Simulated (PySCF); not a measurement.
# CH₇AlSi: core binding energies at several levels of theory, part 2 of 3

PySCF 2.14.0. Atoms count from 0. The steps go on from the part before.

### Step 6. X-ray photoelectron lines: PBE, X2C

What the job is given:

```
{"job": {"kind": "xps", "xc": "PBE"}, "charge": 0, "multiplicity": 1}
Al     1.629324     0.708356    -0.121324
C      0.183763    -0.602797    -0.209428
Si    -1.323037    -0.181532     0.828639
H      2.745275     0.589368     1.006805
H      1.676442     1.904091    -1.170112
H     -0.157430    -0.709051    -1.254718
H      0.548877    -1.587826     0.132286
H     -2.405408    -1.208183     0.708306
H     -1.894640     1.139677     0.413735
H     -0.948899    -0.074361     2.275056
```

Method: delta-SCF UKS PBE, pcX-2 on the ionised atom, pcseg-1 elsewhere, spin-free X2C.

Standard output:

```text
ground state, core basis on atom 0 (Al), 127 functions
  cycle   1  E = -574.79113224  |g| = 4.90e-01
  cycle   2  E = -574.66299101  |g| = 8.04e-01
  cycle   3  E = -574.85465532  |g| = 9.25e-02
  cycle   4  E = -574.85791976  |g| = 1.45e-02
  cycle   5  E = -574.85797236  |g| = 3.90e-03
  cycle   6  E = -574.85797327  |g| = 5.45e-04
  cycle   7  E = -574.85797452  |g| = 1.71e-04
  E(ground) = -574.85762477 Eh
hole in Al 1s of atom 0
  cycle   1  E = -516.35448336  |g| = 4.04e+00
  cycle   2  E = -515.07670921  |g| = 2.43e+00
  cycle   3  E = -513.34047168  |g| = 1.72e+00
  cycle   4  E = -517.28907949  |g| = 3.46e-01
  cycle   5  E = -517.35515190  |g| = 1.88e-01
  cycle   6  E = -517.37540871  |g| = 7.49e-02
  cycle   7  E = -517.37899113  |g| = 2.31e-02
  cycle   8  E = -517.37931428  |g| = 4.37e-03
  cycle   9  E = -517.37932606  |g| = 1.00e-03
  cycle  10  E = -517.37932673  |g| = 1.76e-04
  E(ion) = -517.37898135 Eh   <S^2> = 0.7515   hole on atom = 1.000   binding energy = 1564.074 eV
hole in Al 2p of atom 0
  cycle   1  E = -571.62928656  |g| = 1.07e+00
  cycle   2  E = -570.26156306  |g| = 1.37e+00
  cycle   3  E = -571.66851227  |g| = 4.90e-01
  cycle   4  E = -571.89358525  |g| = 9.37e-02
  cycle   5  E = -571.89879626  |g| = 8.62e-02
  cycle   6  E = -571.90247638  |g| = 4.02e-02
  cycle   7  E = -571.90344390  |g| = 6.23e-03
  cycle   8  E = -571.90347058  |g| = 1.41e-03
  cycle   9  E = -571.90347205  |g| = 2.99e-04
  E(ion) = -571.90312224 Eh   <S^2> = 0.7523   hole on atom = 1.003   binding energy = 80.396 eV
  2p3/2 = 80.035 eV   2p1/2 = 80.533 eV
ground state, core basis on atom 1 (C), 116 functions
  cycle   1  E = -574.81559951  |g| = 7.28e-02
  cycle   2  E = -574.81552633  |g| = 2.40e-02
  cycle   3  E = -574.81538067  |g| = 3.39e-02
  cycle   4  E = -574.81569786  |g| = 3.83e-03
  cycle   5  E = -574.81570080  |g| = 3.63e-04
  E(ground) = -574.81567084 Eh
hole in C 1s of atom 1
  cycle   1  E = -563.61904392  |g| = 1.53e+00
  cycle   2  E = -562.58452094  |g| = 2.05e+00
  cycle   3  E = -564.14862000  |g| = 3.32e-01
  cycle   4  E = -564.19552927  |g| = 8.88e-02
  cycle   5  E = -564.19968913  |g| = 1.28e-02
  cycle   6  E = -564.19979978  |g| = 3.20e-03
  cycle   7  E = -564.19980613  |g| = 5.49e-04
  cycle   8  E = -564.19980649  |g| = 2.08e-04
  E(ion) = -564.19967893 Eh   <S^2> = 0.7611   hole on atom = 1.000   binding energy = 288.876 eV
ground state, core basis on atom 2 (Si), 127 functions
  cycle   1  E = -574.88166222  |g| = 2.67e-01
  cycle   2  E = -574.88158832  |g| = 4.80e-02
  cycle   3  E = -574.88124641  |g| = 5.30e-02
  cycle   4  E = -574.88185210  |g| = 1.48e-02
  cycle   5  E = -574.88190876  |g| = 1.62e-03
  cycle   6  E = -574.88191062  |g| = 1.42e-04
  E(ground) = -574.88165052 Eh
hole in Si 1s of atom 2
  cycle   1  E = -506.06095968  |g| = 4.42e+00
  cycle   2  E = -505.36302391  |g| = 2.55e+00
  cycle   3  E = -506.26244977  |g| = 1.06e+00
  cycle   4  E = -507.06603061  |g| = 3.47e-01
  cycle   5  E = -507.13951705  |g| = 1.06e-01
  cycle   6  E = -507.14523284  |g| = 6.81e-02
  cycle   7  E = -507.14780002  |g| = 1.67e-02
  cycle   8  E = -507.14797214  |g| = 2.75e-03
  cycle   9  E = -507.14797682  |g| = 5.38e-04
  cycle  10  E = -507.14797697  |g| = 1.04e-04
  E(ion) = -507.14777406 Eh   <S^2> = 0.7515   hole on atom = 1.000   binding energy = 1843.133 eV
hole in Si 2p of atom 2
  cycle   1  E = -570.64750417  |g| = 1.23e+00
  cycle   2  E = -570.35263868  |g| = 1.26e+00
  cycle   3  E = -570.92669361  |g| = 2.68e-01
  cycle   4  E = -570.96729551  |g| = 1.35e-01
  cycle   5  E = -570.97521637  |g| = 6.71e-02
  cycle   6  E = -570.97792011  |g| = 4.95e-03
  cycle   7  E = -570.97793984  |g| = 9.48e-04
  cycle   8  E = -570.97793950  |g| = 2.82e-04
  E(ion) = -570.97774557 Eh   <S^2> = 0.7518   hole on atom = 1.002   binding energy = 106.231 eV
  2p3/2 = 106.018 eV   2p1/2 = 106.641 eV
```

Wall time 9.7 s (1 thread of Arm Neoverse V1, shared host); peak memory 0.46 GiB.

Binding energies by hole, beside the orbital energy of the ground state; the difference holds orbital relaxation and, for a density functional, its self-interaction error:

```
       hole  stands for                  environment  ΔSCF (eV; 2p as the shell's mean)  −ε (eV)   ⟨S²⟩
Al1s on Al0         Al0   aluminium bonded to C, 2 H                            1564.07   1509.4  0.752
Al2p on Al0         Al0   aluminium bonded to C, 2 H                              80.20     68.7  0.752
  C1s on C1          C1  sp3 CH2 bonded to Al and Si                             288.88    268.8  0.761
Si1s on Si2         Si2     silicon bonded to C, 3 H                            1843.13   1783.4  0.751
Si2p on Si2         Si2     silicon bonded to C, 3 H                             106.23     94.0  0.752
```

With the spin-orbit splitting: Al0 2p3/2 80.04, 2p1/2 80.53 eV; Si2 2p3/2 106.02, 2p1/2 106.64 eV. The table gives each 2p level as the mean over the whole 2p shell (two parts 2p3/2, one part 2p1/2), which differs a little from the single hole in the log.

### Step 7. Core holes by ΔSCF: HF, X2C

The job, as its differences from that of step 6:

```diff
@@ -1,2 +1,2 @@
-{"job": {"kind": "xps", "xc": "PBE"}, "charge": 0, "multiplicity": 1}
+{"job": {"kind": "xps", "xc": "HF"}, "charge": 0, "multiplicity": 1}
 Al     1.629324     0.708356    -0.121324
```

With the program's defaults for keys left out, this is: delta-SCF UKS HF, pcX-2 on the ionised atom, pcseg-1 elsewhere, spin-free X2C.

Standard output:

```text
ground state, core basis on atom 0 (Al), 127 functions
  cycle   1  E = -573.72120600  |g| = 2.71e-01
  cycle   2  E = -573.75554800  |g| = 6.93e-02
  cycle   3  E = -573.75835316  |g| = 1.73e-02
  cycle   4  E = -573.75845521  |g| = 3.44e-03
  cycle   5  E = -573.75846220  |g| = 1.27e-03
  cycle   6  E = -573.75846303  |g| = 3.51e-04
  E(ground) = -573.75846303 Eh
hole in Al 1s of atom 0
  cycle   1  E = -515.16960833  |g| = 3.95e+00
  cycle   2  E = -516.08190819  |g| = 9.48e-01
  cycle   3  E = -516.15549118  |g| = 5.97e-02
  cycle   4  E = -516.15640392  |g| = 1.42e-02
  cycle   5  E = -516.15653611  |g| = 5.69e-03
  cycle   6  E = -516.15657218  |g| = 2.02e-03
  cycle   7  E = -516.15658119  |g| = 9.53e-04
  cycle   8  E = -516.15658369  |g| = 3.95e-04
  E(ion) = -516.15658369 Eh   <S^2> = 0.7540   hole on atom = 1.000   binding energy = 1567.427 eV
hole in Al 2p of atom 0
  cycle   1  E = -570.55990168  |g| = 1.05e+00
  cycle   2  E = -570.80877872  |g| = 3.11e-01
  cycle   3  E = -570.82201960  |g| = 2.39e-02
  cycle   4  E = -570.82241033  |g| = 7.90e-03
  cycle   5  E = -570.82247217  |g| = 3.48e-03
  cycle   6  E = -570.82248945  |g| = 1.32e-03
  cycle   7  E = -570.82249336  |g| = 5.36e-04
  cycle   8  E = -570.82249408  |g| = 2.57e-04
  E(ion) = -570.82249408 Eh   <S^2> = 0.7525   hole on atom = 1.003   binding energy = 79.892 eV
  2p3/2 = 79.704 eV   2p1/2 = 80.107 eV
ground state, core basis on atom 1 (C), 116 functions
  cycle   1  E = -573.71610944  |g| = 2.73e-02
  cycle   2  E = -573.71621084  |g| = 4.19e-03
  cycle   3  E = -573.71621678  |g| = 1.68e-03
  cycle   4  E = -573.71621768  |g| = 3.87e-04
  E(ground) = -573.71621768 Eh
hole in C 1s of atom 1
  cycle   1  E = -562.51017531  |g| = 1.50e+00
  cycle   2  E = -562.85655724  |g| = 8.15e-01
  cycle   3  E = -563.08047689  |g| = 1.03e-01
  cycle   4  E = -563.08493518  |g| = 1.93e-02
  cycle   5  E = -563.08551232  |g| = 1.11e-02
  cycle   6  E = -563.08581624  |g| = 3.41e-03
  cycle   7  E = -563.08584458  |g| = 8.62e-04
  cycle   8  E = -563.08584593  |g| = 3.11e-04
  E(ion) = -563.08584593 Eh   <S^2> = 0.7845   hole on atom = 1.000   binding energy = 289.267 eV
ground state, core basis on atom 2 (Si), 127 functions
  cycle   1  E = -573.78144573  |g| = 7.28e-02
  cycle   2  E = -573.78165172  |g| = 9.00e-03
  cycle   3  E = -573.78166821  |g| = 3.58e-03
  cycle   4  E = -573.78167199  |g| = 7.88e-04
  cycle   5  E = -573.78167234  |g| = 1.91e-04
  E(ground) = -573.78167234 Eh
hole in Si 1s of atom 2
  cycle   1  E = -504.84356942  |g| = 4.32e+00
  cycle   2  E = -505.79220003  |g| = 1.01e+00
  cycle   3  E = -505.89194835  |g| = 8.33e-02
  cycle   4  E = -505.89402574  |g| = 1.74e-02
  cycle   5  E = -505.89421065  |g| = 5.70e-03
  cycle   6  E = -505.89425335  |g| = 2.83e-03
  cycle   7  E = -505.89426856  |g| = 1.54e-03
  cycle   8  E = -505.89427573  |g| = 6.42e-04
  cycle   9  E = -505.89427711  |g| = 1.81e-04
  E(ion) = -505.89427711 Eh   <S^2> = 0.7550   hole on atom = 1.000   binding energy = 1847.310 eV
hole in Si 2p of atom 2
  cycle   1  E = -569.55593703  |g| = 1.20e+00
  cycle   2  E = -569.84510957  |g| = 3.97e-01
  cycle   3  E = -569.87474073  |g| = 2.94e-02
  cycle   4  E = -569.87531111  |g| = 1.14e-02
  cycle   5  E = -569.87545173  |g| = 5.79e-03
  cycle   6  E = -569.87551572  |g| = 3.05e-03
  cycle   7  E = -569.87553745  |g| = 1.39e-03
  cycle   8  E = -569.87554316  |g| = 4.77e-04
  E(ion) = -569.87554316 Eh   <S^2> = 0.7604   hole on atom = 1.002   binding energy = 106.291 eV
  2p3/2 = 106.099 eV   2p1/2 = 106.693 eV
```

Run time: 7.9 s. Hardware: 1 thread of Arm Neoverse V1, shared host; peak memory 0.46 GiB.

The holes in one table. −ε is the ground-state orbital energy:

```
       hole  stands for                  environment  ΔSCF (eV; 2p as the shell's mean)  −ε (eV)   ⟨S²⟩
Al1s on Al0         Al0   aluminium bonded to C, 2 H                            1567.43   1594.3  0.754
Al2p on Al0         Al0   aluminium bonded to C, 2 H                              79.84     87.0  0.752
  C1s on C1          C1  sp3 CH2 bonded to Al and Si                             289.27    304.9  0.784
Si1s on Si2         Si2     silicon bonded to C, 3 H                            1847.31   1875.9  0.755
Si2p on Si2         Si2     silicon bonded to C, 3 H                             106.30    115.0  0.760
```

With the spin-orbit splitting: Al0 2p3/2 79.70, 2p1/2 80.11 eV; Si2 2p3/2 106.10, 2p1/2 106.69 eV. The table gives each 2p level as the mean over the whole 2p shell (two parts 2p3/2, one part 2p1/2), which differs a little from the single hole in the log.

### Step 8. X-ray photoelectron lines: SCAN, X2C

The job, as its differences from that of step 7:

```diff
@@ -1,2 +1,2 @@
-{"job": {"kind": "xps", "xc": "HF"}, "charge": 0, "multiplicity": 1}
+{"job": {"kind": "xps", "basis": "pcX-1"}, "charge": 0, "multiplicity": 1}
 Al     1.629324     0.708356    -0.121324
```

With the program's defaults for keys left out, this is: delta-SCF UKS SCAN, pcX-1 on the ionised atom, pcseg-1 elsewhere, spin-free X2C.

Standard output:

```text
ground state, core basis on atom 0 (Al), 107 functions
  cycle   1  E = -575.12745271  |g| = 4.71e-01
  cycle   2  E = -575.05451160  |g| = 6.61e-01
  cycle   3  E = -575.18729713  |g| = 6.52e-02
  cycle   4  E = -575.18906081  |g| = 1.13e-02
  cycle   5  E = -575.18910251  |g| = 3.04e-03
  cycle   6  E = -575.18910339  |g| = 4.38e-04
  E(ground) = -575.21474265 Eh
hole in Al 1s of atom 0
  cycle   1  E = -516.60291115  |g| = 3.97e+00
  cycle   2  E = -515.64115635  |g| = 2.16e+00
  cycle   3  E = -514.06458609  |g| = 1.54e+00
  cycle   4  E = -517.54915934  |g| = 2.64e-01
  cycle   5  E = -517.58700194  |g| = 1.29e-01
  cycle   6  E = -517.59702899  |g| = 4.53e-02
  cycle   7  E = -517.59828466  |g| = 1.66e-02
  cycle   8  E = -517.59845549  |g| = 2.91e-03
  cycle   9  E = -517.59846143  |g| = 5.50e-04
  cycle  10  E = -517.59846058  |g| = 2.18e-04
  E(ion) = -517.62873855 Eh   <S^2> = 0.7522   hole on atom = 1.000   binding energy = 1566.995 eV
hole in Al 2p of atom 0
  cycle   1  E = -571.93525982  |g| = 1.06e+00
  cycle   2  E = -570.76766833  |g| = 1.22e+00
  cycle   3  E = -571.99647041  |g| = 4.63e-01
  cycle   4  E = -572.19492693  |g| = 9.69e-02
  cycle   5  E = -572.20301936  |g| = 6.81e-02
  cycle   6  E = -572.20529050  |g| = 3.16e-02
  cycle   7  E = -572.20590069  |g| = 5.93e-03
  cycle   8  E = -572.20592167  |g| = 1.27e-03
  cycle   9  E = -572.20592267  |g| = 2.86e-04
  E(ion) = -572.23845692 Eh   <S^2> = 0.7520   hole on atom = 1.003   binding energy = 80.989 eV
  2p3/2 = 80.472 eV   2p1/2 = 81.080 eV
ground state, core basis on atom 1 (C), 95 functions
  cycle   1  E = -575.11133110  |g| = 3.46e-02
  cycle   2  E = -575.11106062  |g| = 4.48e-02
  cycle   3  E = -575.11159006  |g| = 6.23e-03
  cycle   4  E = -575.11159879  |g| = 1.58e-03
  cycle   5  E = -575.11160036  |g| = 2.40e-04
  E(ground) = -575.17527789 Eh
hole in C 1s of atom 1
  cycle   1  E = -563.88686274  |g| = 1.51e+00
  cycle   2  E = -563.21932595  |g| = 1.78e+00
  cycle   3  E = -564.42370134  |g| = 3.28e-01
  cycle   4  E = -564.46807232  |g| = 5.63e-02
  cycle   5  E = -564.46955603  |g| = 9.66e-03
  cycle   6  E = -564.46962117  |g| = 2.91e-03
  cycle   7  E = -564.46963010  |g| = 9.67e-04
  cycle   8  E = -564.46963159  |g| = 3.80e-04
  E(ion) = -564.53140159 Eh   <S^2> = 0.7677   hole on atom = 1.000   binding energy = 289.635 eV
ground state, core basis on atom 2 (Si), 107 functions
  cycle   1  E = -575.20947405  |g| = 1.84e-01
  cycle   2  E = -575.20911666  |g| = 5.70e-02
  cycle   3  E = -575.20876105  |g| = 6.22e-02
  cycle   4  E = -575.20988393  |g| = 6.82e-03
  cycle   5  E = -575.20989225  |g| = 2.94e-04
  E(ground) = -575.23083351 Eh
hole in Si 1s of atom 2
  cycle   1  E = -506.28698553  |g| = 4.35e+00
  cycle   2  E = -506.55876588  |g| = 2.02e+00
  cycle   3  E = -507.12307018  |g| = 6.01e-01
  cycle   4  E = -507.31121821  |g| = 2.22e-01
  cycle   5  E = -507.33903743  |g| = 8.06e-02
  cycle   6  E = -507.34259671  |g| = 2.44e-02
  cycle   7  E = -507.34292886  |g| = 2.99e-03
  cycle   8  E = -507.34293488  |g| = 9.84e-04
  cycle   9  E = -507.34293507  |g| = 1.57e-04
  E(ion) = -507.37237569 Eh   <S^2> = 0.7523   hole on atom = 1.000   binding energy = 1846.523 eV
hole in Si 2p of atom 2
  cycle   1  E = -570.94331468  |g| = 1.22e+00
  cycle   2  E = -570.90013555  |g| = 1.00e+00
  cycle   3  E = -571.24045061  |g| = 1.87e-01
  cycle   4  E = -571.25940633  |g| = 8.66e-02
  cycle   5  E = -571.26321059  |g| = 3.57e-02
  cycle   6  E = -571.26399397  |g| = 3.05e-03
  cycle   7  E = -571.26399881  |g| = 8.31e-04
  cycle   8  E = -571.26399996  |g| = 1.69e-04
  E(ion) = -571.29674990 Eh   <S^2> = 0.7521   hole on atom = 1.002   binding energy = 107.052 eV
  2p3/2 = 106.841 eV   2p1/2 = 107.462 eV
```

It took 12 s on 1 thread of Arm Neoverse V1, shared host; peak memory 0.46 GiB.

Binding energies by hole, beside the orbital energy of the ground state; the difference holds orbital relaxation and, for a density functional, its self-interaction error:

```
       hole  stands for                  environment  ΔSCF (eV; 2p as the shell's mean)  −ε (eV)   ⟨S²⟩
Al1s on Al0         Al0   aluminium bonded to C, 2 H                            1566.99   1518.1  0.752
Al2p on Al0         Al0   aluminium bonded to C, 2 H                              80.67     70.7  0.752
  C1s on C1          C1  sp3 CH2 bonded to Al and Si                             289.63    273.1  0.768
Si1s on Si2         Si2     silicon bonded to C, 3 H                            1846.52   1793.3  0.752
Si2p on Si2         Si2     silicon bonded to C, 3 H                             107.05     96.2  0.752
```

With the spin-orbit splitting: Al0 2p3/2 80.47, 2p1/2 81.08 eV; Si2 2p3/2 106.84, 2p1/2 107.46 eV. The table gives each 2p level as the mean over the whole 2p shell (two parts 2p3/2, one part 2p1/2), which differs a little from the single hole in the log.

### Step 9. Core holes by ΔSCF: SCAN, X2C

The job, as its differences from that of step 8:

```diff
@@ -1,2 +1,2 @@
-{"job": {"kind": "xps", "basis": "pcX-1"}, "charge": 0, "multiplicity": 1}
+{"job": {"kind": "xps", "basis": "def2-TZVP"}, "charge": 0, "multiplicity": 1}
 Al     1.629324     0.708356    -0.121324
```

Method: delta-SCF UKS SCAN, def2-TZVP on the ionised atom, pcseg-1 elsewhere, spin-free X2C.

Standard output:

```text
ground state, core basis on atom 0 (Al), 104 functions
  cycle   1  E = -575.09054813  |g| = 4.75e-01
  cycle   2  E = -575.01658620  |g| = 6.65e-01
  cycle   3  E = -575.15122585  |g| = 6.61e-02
  cycle   4  E = -575.15304732  |g| = 1.08e-02
  cycle   5  E = -575.15308730  |g| = 2.67e-03
  cycle   6  E = -575.15308757  |g| = 4.93e-04
  E(ground) = -575.17996354 Eh
hole in Al 1s of atom 0
  cycle   1  E = -516.55341937  |g| = 2.89e+00
  cycle   2  E = -515.59380314  |g| = 1.87e+00
  cycle   3  E = -516.74942331  |g| = 8.84e-01
  cycle   4  E = -517.43259164  |g| = 1.79e-01
  cycle   5  E = -517.43838745  |g| = 1.86e-01
  cycle   6  E = -517.45911658  |g| = 4.37e-02
  cycle   7  E = -517.46044042  |g| = 7.20e-03
  cycle   8  E = -517.46047298  |g| = 2.24e-03
  cycle   9  E = -517.46047766  |g| = 5.17e-04
  cycle  10  E = -517.46047764  |g| = 1.65e-04
  E(ion) = -517.49156645 Eh   <S^2> = 0.7519   hole on atom = 1.000   binding energy = 1569.781 eV
hole in Al 2p of atom 0
  cycle   1  E = -571.89847118  |g| = 1.04e+00
  cycle   2  E = -570.74269094  |g| = 1.16e+00
  cycle   3  E = -571.93607058  |g| = 4.79e-01
  cycle   4  E = -572.14822210  |g| = 1.07e-01
  cycle   5  E = -572.15908708  |g| = 7.26e-02
  cycle   6  E = -572.16165742  |g| = 3.21e-02
  cycle   7  E = -572.16230098  |g| = 6.14e-03
  cycle   8  E = -572.16232438  |g| = 1.40e-03
  cycle   9  E = -572.16232584  |g| = 3.26e-04
  E(ion) = -572.19645276 Eh   <S^2> = 0.7519   hole on atom = 1.003   binding energy = 81.185 eV
  2p3/2 = 80.671 eV   2p1/2 = 81.275 eV
ground state, core basis on atom 1 (C), 102 functions
  cycle   1  E = -575.13122313  |g| = 1.41e-02
  cycle   2  E = -575.13121530  |g| = 1.36e-02
  cycle   3  E = -575.13126445  |g| = 4.28e-03
  cycle   4  E = -575.13126916  |g| = 1.17e-03
  cycle   5  E = -575.13127093  |g| = 1.82e-04
  E(ground) = -575.19530754 Eh
hole in C 1s of atom 1
  cycle   1  E = -563.90379094  |g| = 1.47e+00
  cycle   2  E = -563.28008645  |g| = 1.62e+00
  cycle   3  E = -564.40333608  |g| = 3.79e-01
  cycle   4  E = -564.47054457  |g| = 5.45e-02
  cycle   5  E = -564.47214288  |g| = 1.24e-02
  cycle   6  E = -564.47224505  |g| = 2.76e-03
  cycle   7  E = -564.47225485  |g| = 1.04e-03
  cycle   8  E = -564.47225630  |g| = 4.04e-04
  E(ion) = -564.53414672 Eh   <S^2> = 0.7666   hole on atom = 1.000   binding energy = 290.105 eV
ground state, core basis on atom 2 (Si), 104 functions
  cycle   1  E = -575.15618901  |g| = 4.05e-02
  cycle   2  E = -575.15622043  |g| = 2.62e-02
  cycle   3  E = -575.15629799  |g| = 6.12e-03
  cycle   4  E = -575.15631189  |g| = 1.42e-03
  cycle   5  E = -575.15631258  |g| = 4.81e-04
  E(ground) = -575.17810064 Eh
hole in Si 1s of atom 2
  cycle   1  E = -506.21422187  |g| = 2.95e+00
  cycle   2  E = -506.34840361  |g| = 1.65e+00
  cycle   3  E = -506.94697593  |g| = 5.30e-01
  cycle   4  E = -507.13434494  |g| = 1.57e-01
  cycle   5  E = -507.14653345  |g| = 7.73e-02
  cycle   6  E = -507.15021310  |g| = 1.03e-02
  cycle   7  E = -507.15026866  |g| = 2.72e-03
  cycle   8  E = -507.15027328  |g| = 5.02e-04
  cycle   9  E = -507.15027493  |g| = 2.11e-04
  E(ion) = -507.18024942 Eh   <S^2> = 0.7522   hole on atom = 1.000   binding energy = 1850.316 eV
hole in Si 2p of atom 2
  cycle   1  E = -570.88840980  |g| = 1.18e+00
  cycle   2  E = -570.80726742  |g| = 9.53e-01
  cycle   3  E = -571.16801581  |g| = 2.31e-01
  cycle   4  E = -571.20062014  |g| = 8.51e-02
  cycle   5  E = -571.20418478  |g| = 3.79e-02
  cycle   6  E = -571.20507582  |g| = 3.41e-03
  cycle   7  E = -571.20508221  |g| = 7.14e-04
  cycle   8  E = -571.20508315  |g| = 1.68e-04
  E(ion) = -571.23947603 Eh   <S^2> = 0.7519   hole on atom = 1.003   binding energy = 107.175 eV
  2p3/2 = 106.966 eV   2p1/2 = 107.576 eV
```

Wall time 14 s (1 thread of Arm Neoverse V1, shared host); peak memory 0.46 GiB.

Binding energies by hole, beside the orbital energy of the ground state; the difference holds orbital relaxation and, for a density functional, its self-interaction error:

```
       hole  stands for                  environment  ΔSCF (eV; 2p as the shell's mean)  −ε (eV)   ⟨S²⟩
Al1s on Al0         Al0   aluminium bonded to C, 2 H                            1569.78   1518.8  0.752
Al2p on Al0         Al0   aluminium bonded to C, 2 H                              80.87     70.8  0.752
  C1s on C1          C1  sp3 CH2 bonded to Al and Si                             290.10    273.1  0.767
Si1s on Si2         Si2     silicon bonded to C, 3 H                            1850.32   1794.2  0.752
Si2p on Si2         Si2     silicon bonded to C, 3 H                             107.17     96.2  0.752
```

With the spin-orbit splitting: Al0 2p3/2 80.67, 2p1/2 81.28 eV; Si2 2p3/2 106.97, 2p1/2 107.58 eV. The table gives each 2p level as the mean over the whole 2p shell (two parts 2p3/2, one part 2p1/2), which differs a little from the single hole in the log.

(Continued in part 3 of 3.)
